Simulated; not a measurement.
The input, for the program:

```yaml
crystal:
  periodic: [false, false, false]
  atoms:
    - {symbol: Si, position_ang: [0.000000, 0.000000, 0.174230]}
    - {symbol: B, position_ang: [0.000000, 0.000000, -1.864326]}
    - {symbol: H, position_ang: [0.000000, 0.000000, 1.690095]}
basis:
  gaussian: {orbitals: aug-cc-pVTZ}
total_charge: 1
magnetization: {spin_polarized: false, initial_magnetization: 1}
correlation: {method: fci, electrons: all}
output: {forces: true}
```

```sh
$ dft run in.yaml --threads 1 --pin off --events-out ev --progress --plain --max-ram 2393MiB
```

**Question.** What does the program do with this input?

**Answer.** Out of memory. The input was made wrong on purpose (too large for memory), so the run isn't a sound calculation of what was asked.
```
1318 factors; integrals over basis functions are off by at most 2.0e-7 eV
mean field evaluation 1: about -8535.8003 eV, gradient 7.6e0 eV
mean field evaluation 2: about -8535.8024 eV, gradient 7.6e0 eV
mean field evaluation 4: about -8536.2669 eV, gradient 9.6e-1 eV
mean field evaluation 8: about -8536.2946 eV, gradient 2.5e-1 eV
mean field evaluation 16: about -8532.5536 eV, gradient 6.7e0 eV
mean field evaluation 32: about -8532.8262 eV, gradient 4.8e-1 eV
mean field evaluation 64: about -8536.2900 eV, gradient 6.4e-1 eV
mean field evaluation 96: about -8535.4538 eV, gradient 8.1e-2 eV
mean field -8536.29722035 eV, -313.7031367378 hartree, gradient 1.6e-6 eV, S^2 0.750000; 7 other end points of the search recorded, 0 dependent functions left out
mean field evaluation 128: about -8536.4560 eV, gradient 1.6e0 eV
unrestricted determinant -8536.97371758 eV, -313.7279975525 hartree, S^2 1.5841
reference -8536.29722035 eV, -313.7031367378 hartree; 10, 9 occupied and 109, 110 virtual orbitals, 1318 factors
Error: with the densities for the forces the run needs 16.09 GiB of the host's memory, and 2.33 GiB are given
refused for memory
```

The run behind this (3 atoms in its input) lasted 7.5 s of wall time on one thread of Arm Neoverse V2. The machine was shared with other jobs. The program was a development build.
